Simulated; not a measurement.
Program: an electronic-structure code.

Input file:

```yaml
crystal:
  periodic: [false, false, false]
  atoms:
    - { symbol: Si, position_ang: [-1.18433, 1.054864, -0.367232] }
    - { symbol: C, position_ang: [-0.268977, -0.605002, -0.346574] }
    - { symbol: Si, position_ang: [1.373927, -0.677457, 0.596313] }
    - { symbol: H, position_ang: [-2.446545, 0.939989, -1.148464] }
    - { symbol: H, position_ang: [-0.337569, 2.109028, -0.99048] }
    - { symbol: H, position_ang: [-1.523843, 1.479887, 1.018663] }
    - { symbol: H, position_ang: [-0.940246, -1.359773, 0.078593] }
    - { symbol: H, position_ang: [-0.080557, -0.903866, -1.383988] }
    - { symbol: H, position_ang: [1.166812, -0.338034, 2.0311] }
    - { symbol: H, position_ang: [2.349002, 0.287949, 0.018517] }
    - { symbol: H, position_ang: [1.957826, -2.044583, 0.514052] }
basis:
  gaussian: { orbitals: cc-pVDZ }
hamiltonian:
  xc: hf
neb:
  order_check: false
  images: 9
  f_tol: 0.05
  max_iterations: 8
  max_displacement: 0.02
  optimiser: fire
  final_atoms:
    - { symbol: Si, position_ang: [-1.18259664, 1.05660797, -0.36349777] }
    - { symbol: C, position_ang: [-0.27069263, -0.61620904, -0.34851289] }
    - { symbol: Si, position_ang: [1.37297502, -0.67662895, 0.59196948] }
    - { symbol: H, position_ang: [-0.42333691, 2.09442429, 0.388694] }
    - { symbol: H, position_ang: [-2.52398011, 0.92063846, 0.26584764] }
    - { symbol: H, position_ang: [-1.36028188, 1.53770071, -1.76022768] }
    - { symbol: H, position_ang: [-0.93516733, -1.37327849, 0.08086805] }
    - { symbol: H, position_ang: [-0.08054627, -0.92137023, -1.38275184] }
    - { symbol: H, position_ang: [1.1658055, -0.32294829, 2.0232746] }
    - { symbol: H, position_ang: [2.34330914, 0.28696871, 0.00313989] }
    - { symbol: H, position_ang: [1.96001211, -2.04290315, 0.52169651] }
  initial_path:
    images:
      - { positions_ang: [[-1.18433, 1.054864, -0.367232], [-0.268977, -0.605002, -0.346574], [1.373927, -0.677457, 0.596313], [-2.446545, 0.939989, -1.148464], [-0.337569, 2.109028, -0.99048], [-1.523843, 1.479887, 1.018663], [-0.940246, -1.359773, 0.078593], [-0.080557, -0.903866, -1.383988], [1.166812, -0.338034, 2.0311], [2.349002, 0.287949, 0.018517], [1.957826, -2.044583, 0.514052]] }
      - { positions_ang: [[-1.14266782, 1.04097246, -0.37001762], [-0.2447362, -0.59895541, -0.4030555], [1.31654826, -0.67668731, 0.61555218], [-2.38851045, 0.91161798, -0.82355435], [-0.5825542, 2.00192569, -1.11792513], [-1.24896963, 1.59158711, 0.87432499], [-0.9163903, -1.36967448, -0.04846673], [0.00935126, -0.84263907, -1.42779099], [1.02869753, -0.40244497, 2.04551081], [2.29916145, 0.31471598, 0.14425089], [1.9355701, -2.02741597, 0.53167142]] }
      - { positions_ang: [[-1.10100564, 1.02708092, -0.37280324], [-0.22049539, -0.59290883, -0.45953699], [1.25916952, -0.67591763, 0.63479137], [-2.3304759, 0.88324695, -0.49864469], [-0.8275394, 1.89482338, -1.24537025], [-0.97409626, 1.70328722, 0.72998699], [-0.89253459, -1.37957596, -0.17552646], [0.09925952, -0.78141214, -1.47159397], [0.89058306, -0.46685593, 2.05992163], [2.24932091, 0.34148297, 0.26998479], [1.91331419, -2.01024895, 0.54929085]] }
      - { positions_ang: [[-1.05934346, 1.01318937, -0.37558886], [-0.19625459, -0.58686224, -0.51601849], [1.20179078, -0.67514794, 0.65403055], [-2.27244136, 0.85487593, -0.17373504], [-1.07252461, 1.78772107, -1.37281538], [-0.69922289, 1.81498733, 0.58564898], [-0.86867889, -1.38947744, -0.30258619], [0.18916778, -0.72018522, -1.51539696], [0.75246859, -0.5312669, 2.07433244], [2.19948036, 0.36824995, 0.39571868], [1.89105829, -1.99308192, 0.56691027]] }
      - { positions_ang: [[-1.01768128, 0.99929783, -0.37837449], [-0.17201378, -0.58081565, -0.57249999], [1.14441203, -0.67437826, 0.67326973], [-2.21440681, 0.8265049, 0.15117462], [-1.31750981, 1.68061876, -1.50026051], [-0.42434953, 1.92668744, 0.44131098], [-0.84482318, -1.39937892, -0.42964592], [0.27907604, -0.65895829, -1.55919994], [0.61435412, -0.59567787, 2.08874325], [2.14963982, 0.39501694, 0.52145257], [1.86880238, -1.97591489, 0.58452969]] }
      - { positions_ang: [[-0.9760191, 0.98540629, -0.38116011], [-0.14777298, -0.57476907, -0.62898148], [1.08703329, -0.67360857, 0.69250892], [-2.15637226, 0.79813388, 0.47608427], [-1.56249501, 1.57351645, -1.62770563], [-0.14947616, 2.03838755, 0.29697297], [-0.82096748, -1.40928039, -0.55670565], [0.3689843, -0.59773136, -1.60300293], [0.47623965, -0.66008883, 2.10315406], [2.09979927, 0.42178392, 0.64718646], [1.84654648, -1.95874786, 0.60214912]] }
      - { positions_ang: [[-1.01733461, 0.99964662, -0.37762764], [-0.17235691, -0.58305706, -0.57288777], [1.14422164, -0.67421265, 0.67240103], [-1.80976519, 1.05739196, 0.45860622], [-1.75479203, 1.44294085, -1.24899498], [-0.3916373, 1.93825018, -0.11446716], [-0.84380745, -1.40208001, -0.42919091], [0.27907818, -0.66245913, -1.55895271], [0.61415282, -0.59266072, 2.08717817], [2.14850124, 0.39482088, 0.51837715], [1.8692396, -1.97557892, 0.5860586]] }
      - { positions_ang: [[-1.05865012, 1.01388696, -0.37409517], [-0.19694084, -0.59134506, -0.51679405], [1.20140998, -0.67481672, 0.65229314], [-1.46315812, 1.31665004, 0.44112816], [-1.94708905, 1.31236525, -0.87028433], [-0.63379845, 1.83811281, -0.52590729], [-0.86664742, -1.39487963, -0.30167617], [0.18917207, -0.72718691, -1.51490249], [0.75206599, -0.52523261, 2.07120228], [2.19720322, 0.36785784, 0.38956783], [1.89193273, -1.99240998, 0.56996808]] }
      - { positions_ang: [[-1.09996562, 1.0281273, -0.37056271], [-0.22152477, -0.59963305, -0.46070033], [1.25859833, -0.6754208, 0.63218526], [-1.11655105, 1.57590813, 0.42365011], [-2.13938607, 1.18178965, -0.49157367], [-0.87595959, 1.73797545, -0.93734742], [-0.88948739, -1.38767925, -0.17416143], [0.09926596, -0.79191468, -1.47085227], [0.88997916, -0.4578045, 2.05522639], [2.24590519, 0.3408948, 0.26075852], [1.91462586, -2.00924103, 0.55387755]] }
      - { positions_ang: [[-1.14128113, 1.04236763, -0.36703024], [-0.2461087, -0.60792105, -0.40460661], [1.31578667, -0.67602487, 0.61207737], [-0.76994398, 1.83516621, 0.40617206], [-2.33168309, 1.05121406, -0.11286302], [-1.11812074, 1.63783808, -1.34878755], [-0.91232736, -1.38047887, -0.04664669], [0.00935984, -0.85664245, -1.42680205], [1.02789233, -0.39037639, 2.0392505], [2.29460717, 0.31393175, 0.1319492], [1.93731898, -2.02607209, 0.53778703]] }
      - { positions_ang: [[-1.18259664, 1.05660797, -0.36349777], [-0.27069263, -0.61620904, -0.34851289], [1.37297502, -0.67662895, 0.59196948], [-0.42333691, 2.09442429, 0.388694], [-2.52398011, 0.92063846, 0.26584764], [-1.36028188, 1.53770071, -1.76022768], [-0.93516733, -1.37327849, 0.08086805], [-0.08054627, -0.92137023, -1.38275184], [1.1658055, -0.32294829, 2.0232746], [2.34330914, 0.28696871, 0.00313989], [1.96001211, -2.04290315, 0.52169651]] }
  spring: -5.0
```

Command:

```bash
$ dft run input.yaml --threads 1 --pin off --max-ram 2048MiB --backend cpu --events-out ev --progress --plain --runs-dir out
```

What happens when this is run?

The input was rejected before any iteration.

```
Error: invalid value for `neb.spring`: must be finite and > 0; got -5 eV/Å²
```

The run behind this (11 atoms in its input) lasted 0.07 s of wall time on one thread of Intel Xeon at 2.7 GHz. The host was shared, so the time is rough. The program was a development build.
